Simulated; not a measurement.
# One shape, several levels: LiNa (lithium sodium)

We compute a comparison of 6 runs (HF/STO-3G, B3LYP/STO-3G, BLYP/STO-3G, UPBE0/STO-3G, wB97M-V/STO-3G, UCCSD(T)/STO-3G) of LiNa (lithium sodium). 

The calculation is run with an electronic-structure code.

**1. The system as given**

The species is LiNa (2 atoms), typed as a singlet with charge 0. As SMILES, `[Li][Na]`. The start is not the relaxed shape.

**2. The energy at HF/STO-3G (run 1)**

input.yaml reads:

```yaml
crystal:
  periodic: [false, false, false]
  atoms:
    - {symbol: Li, position_ang: [0.000000, 0.000000, -2.810000]}
    - {symbol: Na, position_ang: [0.000000, 0.000000, 2.810000]}
basis:
  gaussian: {orbitals: STO-3G}
hamiltonian: {xc: hf}
accuracy: high
```

On the command line:

```sh
$ dft run input.yaml --threads 1 --pin off --max-ram 2610MiB --events-out events.jsonl --progress --plain --runs-dir runs
```

The log of the run:

```text
Warning: RAYON_NUM_THREADS=1 ignored (pool sized by the plan → 1); use --threads N
Functional definition: HF
  name "HF"
  exchange = exact_x
  correlation = 0
203 factors; integrals over basis functions are off by at most 3.4e-9 eV
mean field evaluation 1: about -4546.6014 eV, gradient 1.1e1 eV
mean field evaluation 2: about -4546.6014 eV, gradient 1.1e1 eV
mean field evaluation 4: about -4546.8862 eV, gradient 3.6e-1 eV
mean field evaluation 8: about -4546.8885 eV, gradient 1.0e-3 eV
mean field -4546.88850886 eV, -167.0950707090 hartree, gradient 4.8e-9 eV, S^2 0.000000; 0 other end points of the search recorded, 0 dependent functions left out
reference -4546.88850886 eV, -167.0950707090 hartree; 7, 7 occupied and 7, 7 virtual orbitals, 203 factors
Total energy: -4546.88850886 eV, -167.0950707090 hartree
```

Run time: 0.08 s. Hardware: 1 thread of Arm Neoverse V1, shared host.

**3. A single-point energy at B3LYP/STO-3G (run 2)**

Edit input.yaml of step 2 so:

```diff
@@ -7,3 +7,4 @@
   gaussian: {orbitals: STO-3G}
-hamiltonian: {xc: hf}
+total_charge: 0
+hamiltonian: {xc: {name: B3LYP}}
 accuracy: high
```

On the command line:

```sh
$ dft run input.yaml --threads 1 --pin off --max-ram 2610MiB --events-out events.jsonl --progress --plain --runs-dir runs
```

The log of the run:

```text
Warning: RAYON_NUM_THREADS=1 ignored (pool sized by the plan → 1); use --threads N
Functional definition: B3LYP
  name "B3LYP"
  parameter a0 = 0.2
  parameter ax = 0.72
  parameter ac = 0.81
  exchange = (1 - a0 - ax)*slater_x + ax*b88_x + a0*exact_x
  correlation = (1 - ac)*vwn_rpa_c + ac*lyp_c
203 factors; integrals over basis functions are off by at most 3.4e-9 eV
mean field evaluation 1: about -4558.7506 eV, gradient 1.7e1 eV
mean field evaluation 2: about -4539.8789 eV, gradient 3.0e1 eV
mean field evaluation 4: about -4557.2143 eV, gradient 1.6e1 eV
mean field evaluation 8: about -4559.5299 eV, gradient 3.2e-1 eV
mean field evaluation 16: about -4559.5310 eV, gradient 3.4e-4 eV
mean field -4559.53102386 eV, -167.5596745659 hartree, gradient 1.7e-8 eV, S^2 0.000000; 0 other end points of the search recorded, 0 dependent functions left out
reference -4559.53105545 eV, -167.5596757265 hartree; 7, 7 occupied and 7, 7 virtual orbitals, 203 factors
Total energy: -4559.53105545 eV, -167.5596757265 hartree
```

Run time: 0.95 s. Hardware: 1 thread of Arm Neoverse V1, shared host; peak memory 0.098 GiB.

Runs 3 to 5 aren't shown in full; the table further down has their settings and results.

**4. A single-point energy at UCCSD(T)/STO-3G (run 6)**

input.yaml reads:

```yaml
basis:
  gaussian: {orbitals: STO-3G}
crystal:
  periodic: [false, false, false]
  atoms:
    - {symbol: Li, position_ang: [0.000000, 0.000000, -2.810000]}
    - {symbol: Na, position_ang: [0.000000, 0.000000, 2.810000]}
magnetization: {spin_polarized: true}
correlation: {method: ccsd_t, frozen_orbitals: {Li: 0, Na: 1}}
accuracy: high
scf: {omitted_lower_state_checks: [cluster_reference, increment]}
```

On the command line:

```sh
$ dft run input.yaml --threads 1 --pin off --max-ram 2610MiB --events-out events.jsonl --progress --plain --runs-dir runs
```

The log of the run:

```text
Warning: RAYON_NUM_THREADS=1 ignored (pool sized by the plan → 1); use --threads N
[... 4 set-up lines as earlier in the session ...]
these checks for a lower state are left out or cut short: cluster_reference, increment
203 factors; integrals over basis functions are off by at most 3.4e-9 eV
mean field evaluation 1: about -4546.6014 eV, gradient 7.9e0 eV
mean field evaluation 2: about -4546.6014 eV, gradient 7.9e0 eV
mean field evaluation 4: about -4546.8862 eV, gradient 2.5e-1 eV
mean field evaluation 8: about -4546.8885 eV, gradient 8.3e-3 eV
mean field evaluation 16: about -4546.9527 eV, gradient 3.4e-1 eV
mean field evaluation 32: about -4546.7498 eV, gradient 1.7e0 eV
mean field evaluation 64: about -4546.9981 eV, gradient 9.8e-2 eV
mean field -4547.00096117 eV, -167.0992032551 hartree, gradient 7.5e-9 eV, S^2 0.439553; 6 other end points of the search recorded, 0 dependent functions left out
1 core orbitals not correlated: weight in the atoms' cores, before any rotation towards them, 1.000 or more for the frozen orbitals, at most 0.000 for the correlated occupied ones
reference -4547.00096117 eV, -167.0992032551 hartree; 6, 6 occupied and 7, 7 virtual orbitals, 203 factors
second order -1.29020988 eV of doubles, -0.00000000 eV of singles
cycle   1  -1.44970644 eV  change   -1.6e-1 eV  update   8.4e-2
cycle   2  -1.68061867 eV  change   -2.3e-1 eV  update   6.4e-2
cycle   3  -1.81181447 eV  change   -1.3e-1 eV  update   5.0e-2
cycle   4  -1.95640481 eV  change   -1.4e-1 eV  update   3.4e-2
cycle   5  -2.00172790 eV  change   -4.5e-2 eV  update   1.5e-2
cycle   6  -2.02174218 eV  change   -2.0e-2 eV  update   4.5e-3
cycle   7  -2.02028716 eV  change    1.5e-3 eV  update   7.0e-4
cycle   8  -2.02091512 eV  change   -6.3e-4 eV  update   3.9e-4
cycle   9  -2.02184382 eV  change   -9.3e-4 eV  update   1.1e-4
cycle  10  -2.02129774 eV  change    5.5e-4 eV  update   6.0e-5
cycle  11  -2.02139600 eV  change   -9.8e-5 eV  update   1.7e-5
cycle  12  -2.02140756 eV  change   -1.2e-5 eV  update   2.6e-6
cycle  13  -2.02140778 eV  change   -2.2e-7 eV  update   4.7e-7
cycle  14  -2.02140757 eV  change    2.1e-7 eV  update   2.1e-7
cycle  15  -2.02140758 eV  change   -8.8e-9 eV  update   7.2e-8
cycle  16  -2.02140766 eV  change   -8.4e-8 eV  update   5.0e-8
cycle  17  -2.02140764 eV  change    2.4e-8 eV  update   1.2e-7
cycle  18  -2.02140796 eV  change   -3.2e-7 eV  update   8.5e-8
cycle  19  -2.02140801 eV  change   -4.2e-8 eV  update   2.0e-8
cycle  20  -2.02140801 eV  change   -3.5e-9 eV  update   7.0e-9
cycle  21  -2.02140801 eV  change    1.4e-9 eV  update   2.2e-9
cycle  22  -2.02140801 eV  change   -1.2e-9 eV  update  8.0e-10
cycle  23  -2.02140801 eV  change   2.1e-10 eV  update  3.9e-10
perturbative correction -0.04461061 eV, -0.0016394097 hartree
Total energy: -4549.06697979 eV, -167.1751280389 hartree
Checks for a lower state left out: cluster_reference, increment
```

It took 0.38 s on 1 thread of Arm Neoverse V1, shared host.

**5. Overview of the runs**

| run | level | frozen core orbitals | energy (Eh) | wall time |
| --- | --- | --- | --- | --- |
| 1 | HF/STO-3G | – | -167.095071 | 0.08 s |
| 2 | B3LYP/STO-3G | – | -167.559676 | 0.95 s |
| 3 | BLYP/STO-3G | – | -167.525158 | 0.92 s |
| 4 | UPBE0/STO-3G | – | -167.436088 | 3.9 s |
| 5 | wB97M-V/STO-3G | – | -167.560227 | 14 s |
| 6 | UCCSD(T)/STO-3G | 1 | -167.175128 | 0.38 s |

**6. Outcome**

| quantity | value |
| --- | --- |
| run 6: total energy | -167.17513 Eh |
| run 6: correlation energy (1 core orbital frozen) | -75.9 mEh |
| run 6: (T) correction | -1.64 mEh |
| run 6: ⟨S²⟩ | 0.440 |
| run 6: T1 diagnostic | 0.083 |

Totals of different functionals can't be ranked against each other. Spin contamination: run 4 ⟨S²⟩ = 0.10, run 6 ⟨S²⟩ = 0.44. All runs together took 21 s, the longest 14 s.
